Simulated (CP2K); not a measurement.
# C4H5NS (5-methylthiazole) at GFN1-xTB

Aim: the energy difference between two shapes of C4H5NS (5-methylthiazole) at GFN1-xTB, from 2 runs. 

The calculation is run with CP2K 2026.2.

2 further runs of the same task are left out: 2 set aside as unsound or not needed.

### Step 1. The molecule

The species is C4H5NS (11 atoms), meant as a singlet with charge 0. As SMILES, `Cc1cncs1`. The shape is that of a GFN2-xTB optimisation.

Bond lengths: C1–C2 1.484 Å, C2–C3 1.361 Å, C3–N4 1.354 Å, N4–C5 1.279 Å, C2–S6 1.737 Å, C5–S6 1.739 Å, C1–H7 1.087 Å, C1–H8 1.090 Å, C1–H9 1.090 Å, C3–H10 1.075 Å, C5–H11 1.071 Å. Some angles: C1–C2–C3 129.0°, C1–C2–S6 121.9°, C3–C2–S6 109.1°, C2–C3–N4 115.9°, C3–N4–C5 111.6°, N4–C5–S6 115.0°, C2–S6–C5 88.3°, C2–C1–H7 109.8°, C2–C1–H8 110.6°, C2–C1–H9 110.6°.

### Step 2. Energy and forces at GFN1-xTB

molecule.xyz

```xyz
11

C     -0.176370    -0.411530     1.713900
C     -0.096960    -0.047860     0.277040
C      0.972610    -0.105410    -0.563340
N      0.746620     0.293800    -1.837130
C     -0.466460     0.659830    -2.008170
S     -1.474900     0.548720    -0.596050
H      0.790230    -0.772500     2.057100
H     -0.921010    -1.191550     1.871780
H     -0.464520     0.451840     2.312950
H      1.957790    -0.438230    -0.291070
H     -0.867030     1.012890    -2.937000
```

job.inp

```
&GLOBAL
  PROJECT job
  RUN_TYPE ENERGY_FORCE
  PRINT_LEVEL MEDIUM
&END GLOBAL
&FORCE_EVAL
  METHOD QS
  &DFT
    &QS
      METHOD XTB
      EPS_DEFAULT 1.0E-10
      &XTB
        GFN_TYPE TBLITE
        &TBLITE
          METHOD GFN1
        &END TBLITE
        CHECK_ATOMIC_CHARGES F
      &END XTB
    &END QS
    # cluster boundary conditions
    &POISSON
      PERIODIC NONE
      POISSON_SOLVER ANALYTIC
    &END POISSON
    # self-consistent field
    &SCF
      SCF_GUESS ATOMIC
      EPS_SCF 1.0E-06
      MAX_SCF 150
      ADDED_MOS 8
      &DIAGONALIZATION
        ALGORITHM STANDARD
      &END DIAGONALIZATION
      &MIXING
        METHOD DIRECT_P_MIXING
        ALPHA 0.4
      &END MIXING
      &SMEAR ON
        METHOD FERMI_DIRAC
        ELECTRONIC_TEMPERATURE [K] 300
      &END SMEAR
    &END SCF
    # extra output
    &PRINT
      &MOMENTS
        PERIODIC F
        REFERENCE COM
        MAX_MOMENT 1
      &END MOMENTS
      &MO ON
        ENERGIES T
        OCCUPATION_NUMBERS T
        NDIGITS 6
        &EACH
          QS_SCF 0
        &END EACH
        ADD_LAST NUMERIC
      &END MO
      &HIRSHFELD OFF
      &END HIRSHFELD
    &END PRINT
  &END DFT
  # structure
  &SUBSYS
    # box in angstrom
    &CELL
      ABC 13.4 12.2 15.2
      PERIODIC NONE
    &END CELL
    &TOPOLOGY
      COORD_FILE_NAME molecule.xyz
      COORD_FILE_FORMAT XYZ
      &CENTER_COORDINATES
      &END CENTER_COORDINATES
    &END TOPOLOGY
  &END SUBSYS
  # extra output
  &PRINT
    &FORCES ON
    &END FORCES
  &END PRINT
&END FORCE_EVAL
```

Started as:

```bash
$ OMP_NUM_THREADS=1 cp2k.psmp job.inp > job.out
```

What it wrote:

```text
CP2K| version string:                                       CP2K version 2026.2
[...]
 GLOBAL| Method name                                                        CP2K
[...]
 GLOBAL| Run type                                                   ENERGY_FORCE
[...]
                             - Atoms:                                         11
[...]
                             - Spherical basis functions:                     39
[...]
 Number of electrons:                                                         32
[...]
  *** SCF run converged in    12 steps ***
[...]
  Fermi energy:                                                -0.30163896775147
[...]
 TB_DIPOLE| Moment [Debye]         -0.84284659      -0.12743738       1.31254581
 TB_DIPOLE| Derivative [a.u.]       0.00000000       0.00000000       0.00000000
[...]
 ENERGY| Total FORCE_EVAL ( QS ) energy [hartree]            -18.021562760309358
 FORCES| Atomic forces [hartree/bohr]
 FORCES|   Atom     x               y               z               |f|
 FORCES|      1 -2.70945532E-04 -5.51069071E-04  1.64135443E-03   1.75246483E-03
 FORCES|      2 -2.71868817E-03  3.86519103E-03 -1.19249730E-02   1.28271567E-02
 FORCES|      3  1.62355125E-03 -3.82579219E-03  1.24806110E-02   1.31544006E-02
 FORCES|      4  5.58385390E-03  2.45875888E-05 -5.30535877E-03   7.70239317E-03
 FORCES|      5 -1.50376887E-02  2.45341658E-03  5.45659423E-03   1.61841205E-02
 FORCES|      6  6.89819560E-03 -1.00225278E-03 -2.96663091E-03   7.57565259E-03
 FORCES|      7  1.52559176E-03 -7.33398973E-04  1.36313606E-03   2.17334861E-03
 FORCES|      8 -6.13184303E-04 -1.11722338E-03  4.81804705E-04   1.36246793E-03
 FORCES|      9 -7.55203141E-05  1.04918009E-03  1.15163553E-03   1.55972644E-03
 FORCES|     10  4.16437389E-03 -1.51626699E-03  1.57015705E-03   4.70175165E-03
 FORCES|     11 -1.07953935E-03  1.35362810E-03 -3.94833027E-03   4.31126735E-03
 FORCES| Sum     9.36750677E-17  1.30104261E-17 -3.53016227E-16
 FORCES| Total atomic force                                       3.65465110E-16
[...]
```

Wall time 0.48 s (1 thread of Arm Neoverse N1, shared host); peak memory 0.14 GiB.

### Step 3. The distorted shape

molecule.xyz

```xyz
11

C     -0.120472    -0.420767     1.649272
C     -0.136864    -0.030882     0.279510
C      0.989116    -0.140828    -0.612582
N      0.777363     0.277038    -1.809781
C     -0.581848     0.645600    -2.056947
S     -1.480937     0.574061    -0.607590
H      0.749872    -0.746787     2.062905
H     -0.924643    -1.156909     1.826162
H     -0.449906     0.418124     2.426952
H      1.975898    -0.459754    -0.291754
H     -0.915449     0.926539    -2.935013
```

mol.inp

```
&GLOBAL
  PROJECT_NAME mol
  RUN_TYPE ENERGY_FORCE
  PRINT_LEVEL MEDIUM
&END

&FORCE_EVAL
  METHOD QUICKSTEP
  &DFT
    ! Quickstep
    &QS
      METHOD XTB
      EPS_DEFAULT 1.0E-10
      &XTB
        GFN_TYPE TBLITE
        &TBLITE
          METHOD GFN1
        &END
        CHECK_ATOMIC_CHARGES F
      &END
    &END
    &POISSON
      PERIODIC NONE
      POISSON_SOLVER ANALYTIC
    &END
    ! SCF settings
    &SCF
      SCF_GUESS ATOMIC
      EPS_SCF 1.0E-06
      MAX_SCF 150
      ADDED_MOS 8
      &DIAGONALIZATION
        ALGORITHM STANDARD
      &END
      &MIXING
        METHOD DIRECT_P_MIXING
        ALPHA 0.4
      &END
      &SMEAR ON
        METHOD FERMI_DIRAC
        ELECTRONIC_TEMPERATURE [K] 300
      &END
    &END
    &PRINT
      &MOMENTS
        PERIODIC F
        REFERENCE COM
        MAX_MOMENT 1
      &END
      &MO ON
        ENERGIES T
        OCCUPATION_NUMBERS T
        NDIGITS 6
        &EACH
          QS_SCF 0
        &END
        ADD_LAST NUMERIC
      &END
      &HIRSHFELD OFF
      &END
    &END
  &END
  &SUBSYS
    ! vacuum box
    &CELL
      ABC 13.5 12.1 15.4
      PERIODIC NONE
    &END
    &TOPOLOGY
      COORD_FILE_NAME molecule.xyz
      COORD_FILE_FORMAT XYZ
      &CENTER_COORDINATES
      &END
    &END
  &END
  &PRINT
    &FORCES ON
    &END
  &END
&END
```

Started as:

```bash
$ OMP_NUM_THREADS=1 cp2k.psmp -i mol.inp > mol.out 2>&1
```

What it wrote:

```text
CP2K| version string:                                       CP2K version 2026.2
[...]
 GLOBAL| Method name                                                        CP2K
[...]
 GLOBAL| Run type                                                   ENERGY_FORCE
[...]
                             - Atoms:                                         11
[...]
                             - Spherical basis functions:                     39
[...]
 Number of electrons:                                                         32
[...]
  *** SCF run converged in    13 steps ***
[...]
  Fermi energy:                                                -0.31869172611122
[...]
 TB_DIPOLE| Moment [Debye]         -1.04767828      -0.21541248       1.43351524
 TB_DIPOLE| Derivative [a.u.]       0.00000000       0.00000000       0.00000000
[...]
 ENERGY| Total FORCE_EVAL ( QS ) energy [hartree]            -17.980166455881733
 FORCES| Atomic forces [hartree/bohr]
 FORCES|   Atom     x               y               z               |f|
 FORCES|      1 -8.18905858E-02  3.24793229E-02  5.97258993E-02   1.06433817E-01
 FORCES|      2  3.97826153E-02  9.54377346E-03 -6.44714472E-02   7.63564509E-02
 FORCES|      3 -2.97347416E-02  1.37230759E-03  6.44137523E-02   7.09589287E-02
 FORCES|      4 -7.60331244E-02  2.54966631E-02 -6.79409277E-02   1.05105116E-01
 FORCES|      5  1.05381311E-01 -4.40421591E-02  1.07091755E-01   1.56568121E-01
 FORCES|      6  4.64017584E-03 -4.98572426E-03  4.27844313E-05   6.81105783E-03
 FORCES|      7  5.19953214E-02 -2.24798065E-02  1.05068048E-02   5.76129160E-02
 FORCES|      8  6.74592770E-03 -3.37599005E-03  1.57405792E-04   7.54517236E-03
 FORCES|      9  1.03486069E-02 -1.97360870E-02 -3.29820129E-02   3.98047732E-02
 FORCES|     10 -3.55251517E-03  5.78344070E-05 -1.21694561E-03   3.75561785E-03
 FORCES|     11 -2.76829917E-02  2.56698655E-02 -7.53270683E-02   8.42582770E-02
 FORCES| Sum     6.93889390E-17  1.38777878E-17 -5.41233725E-16
 FORCES| Total atomic force                                       5.45840052E-16
[...]
```

Wall time 0.49 s (1 thread of Arm Neoverse N1, shared host); peak memory 0.14 GiB.

### Step 4. Results

Level: GFN1-xTB.

```
                                                  quantity         value
                                 first shape: total energy  -18.02156 Eh
    first shape: dipole moment (from atomic charges alone)        1.57 D
                                  first shape: HOMO energy     -11.31 eV
                                  first shape: LUMO energy      -7.33 eV
                                first shape: HOMO–LUMO gap       3.98 eV
                     first shape: largest force on an atom    0.832 eV/Å
                             distorted shape: total energy  -17.98017 Eh
distorted shape: dipole moment (from atomic charges alone)        1.79 D
                              distorted shape: HOMO energy     -10.82 eV
                              distorted shape: LUMO energy      -7.79 eV
                            distorted shape: HOMO–LUMO gap       3.02 eV
                 distorted shape: largest force on an atom    8.051 eV/Å
                    energy change with the atoms displaced      1.126 eV
```

With the atoms displaced the energy rises by 1.13 eV (109 kJ/mol). The first shape isn't relaxed at this level, so the change isn't measured from a minimum. The largest force (first shape) is 0.83 eV/Å: the shape isn't a stationary point for this species at this level. The dipole (first shape) comes from point charges on the atoms alone, without atomic dipoles, so it is partial. The dipole (distorted shape) comes from point charges on the atoms alone, without atomic dipoles, so it is partial.
